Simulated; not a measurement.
HCl, closed-shell singlet (the spin of the measured ground state), most abundant isotopes (1.0078 and 34.9689 u). Constants from fifth-degree fits in 1/R to seven points on the lowest solution found; no spin–orbit coupling, no relativity up to Kr; ω_e x_e and α_e move by some per cent with the fit.

Frozen-core correlation. CBS(a, b) extrapolates the correlation energy as X⁻³ and adds the Hartree–Fock energy of set b.

The values were computed with an electronic-structure code (Gaussian orbitals). Values without a source in brackets are computed.

At CCSD(T)/CBS(aug-cc-pV(Q+d)Z, aug-cc-pV(5+d)Z): B₀ = 10.422 cm⁻¹, fundamental 2892 cm⁻¹.

Taking the state as ¹Σ, work out the ideal-gas entropy and heat capacity at 298.15 K and 1 bar (rigid rotor, harmonic oscillator at the fundamental, no nuclear spin).


Translation: S = R(1.5 ln M + 2.5 ln T − 1.1517) with M = 35.977 u gives 153.54 J/(mol K). Rotation: q = kT/(σhcB₀) = 19.9 with σ = 1 and hc/k = 1.43878 cm K, S = R(ln q + 1) = 33.17. Vibration: u = hcν/kT = 13.958, S = R(u/(eᵘ − 1) − ln(1 − e⁻ᵘ)) = 0.00. Sum S° = 186.7 J/(mol K). C_p = 7R/2 + R u² eᵘ/(eᵘ − 1)² = 29.10 J/(mol K).

The program is a quantum-chemistry and plane-wave code.
